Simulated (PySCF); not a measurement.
Relatives of imidazole: gas-phase deprotonation enthalpies (298 K, kJ/mol) at the best site tried

Energies: ωB97X-D3(BJ)/ma-def2-TZVP (PySCF, density fitting, integration grid level 2) on PBE0-D3(BJ)/ma-def2-SVP structures. The prefix ma- adds one diffuse s and one diffuse p function on all atoms but H. ωB97X-D3(BJ) is ωB97X-V with D3(BJ) in place of VV10. Enthalpies at 298.15 K use unscaled PBE0-D3(BJ)/ma-def2-SVP harmonic frequencies.

Starting point: imidazole, `c1c[nH]cn1` (C3H4N2), 1475 (`c1c[n-]cn1`).

```jsonl
{"molecule": "pyrrole, c1cc[nH]c1 (C4H5N)", "value": "1515", "change": "40", "site or products": "c1cc[n-]c1"}
{"molecule": "pyrazine, c1cnccn1 (C4H4N2)", "value": "1656", "change": "181", "site or products": "[c-]1cnccn1"}
```

Gas phase, one low conformer a species, no spin-orbit coupling; the best conformer of a species may have been missed, which can turn small differences round.

Problem. How does the value change on going from the starting point to pyrazole, `c1cn[nH]c1` (C3H4N2)?

Solution. It rises by 21 to 1496 (`c1cn[n-]c1`).

Run times: 4 timed runs behind this (inputs of 9 to 10 atoms) took 6.6 to 12 min of wall time each, on one thread of various Arm Neoverse and Intel Xeon processors. The hosts were shared with other jobs.
